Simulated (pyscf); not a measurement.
HB=O + hydrogen (H₂) → H₂B–OH, an addition across a multiple bond or ene-type step (singlet surface; H–H broken, B–H, H–O formed). PySCF, gas phase, ωB97X-D3(BJ)/def2-SVP geometries. Energies in kcal/mol from the separated reactants.

Small-basis levels: PySCF, no dispersion term, spherical d functions. AM1 to PM7: differences of heats of formation from MOPAC, which are fitted to 298 K values and so differ in kind from electronic energies by zero-point and thermal terms. GFN2-xTB: tblite. 

| level | barrier | reaction energy |
|---|---|---|
| HF/STO-3G | 102.4 | -26.8 |
| HF/6-31G* | 63.5 | -17.8 |
| B3LYP/STO-3G | 80.3 | -14.0 |
| B3LYP/3-21G | 57.5 | -11.3 |
| B3LYP/6-31G* | 49.8 | -12.2 |
| M06-2X/6-31G* | 50.1 | -15.5 |
| PBE/def2-SVP | 36.4 | -15.5 |
| B3LYP/def2-SVP | 44.1 | -14.9 |
| GFN2-xTB | 60.6 | -14.3 |
| AM1 | 73.8 | -1.0 |
| PM3 | 83.9 | +13.9 |
| PM6 | 69.8 | +23.6 |
| ωB97M-D3(BJ)/def2-TZVP | 44.5 | -15.3 |

Against the last row the barrier runs from -8.1 (PBE/def2-SVP) to +57.9 kcal/mol (HF/STO-3G). ωB97M-D3(BJ)/def2-TZVP has limits of its own. At the saddle there is also a short B–H contact that neither side keeps. This is the saddle that the search found; another between the same sides may lie lower.
